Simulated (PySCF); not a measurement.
Molecule: SMILES CCPCC, C₄H₁₁P.

Geometry:
```csv
atom,x (Å),y (Å),z (Å)
C1,2.608,0.242,-0.435
C2,1.264,-0.470,-0.383
P3,0.037,0.410,0.708
C4,-1.522,-0.497,0.247
C5,-2.771,0.178,0.796
H6,3.031,0.376,0.572
H7,3.338,-0.327,-1.032
H8,2.516,1.241,-0.890
H9,0.850,-0.603,-1.396
H10,1.388,-1.480,0.043
H11,-0.166,1.543,-0.143
H12,-1.425,-1.513,0.667
H13,-1.588,-0.615,-0.848
H14,-2.723,0.281,1.891
H15,-2.899,1.188,0.375
H16,-3.676,-0.399,0.552
```

Geometry PBE0-D3(BJ)/def2-SVP throughout; GIAO in PySCF 2.14.0 with density-fitted response routines, gas phase, one conformer, non-relativistic; equivalent atoms averaged; functional PBE0.

For orientation, cc-pVDZ gives these absolute shieldings σ: C2/C4 174.7, C1/C5 182.6, P3 455.3, H11 28.57, H9/H10/H12/H13 29.85, H6/H7/H8/H14/H15/H16 30.21 ppm.

A run gave: C2/C4 165.6, C1/C5 174.0, P3 402.8, H11 28.39, H9/H10/H12/H13 29.74, H6/H7/H8/H14/H15/H16 30.16 ppm (absolute shieldings σ).

Which basis set was used in that run?
A. aug-cc-pVDZ
B. IGLO-III
C. pcSseg-0
D. cc-pVTZ

Answers

D. P3 tells them apart best: cc-pVTZ gives 402.8, pcSseg-0 gives 428.3, IGLO-III gives 381.3, aug-cc-pVDZ gives 450.1 ppm.

Timing: 5 timed runs behind this (inputs of 16 atoms) needed 5.7 to 43 s of wall time each (median 26 s), on one thread of Arm Neoverse V1. Of these: PBE0/pcSseg-0 NMR shielding, 5.7 s; PBE0/cc-pVTZ NMR shielding, 43 s. This isn't a like-for-like benchmark. The hosts were shared with other jobs, which can slow a run.
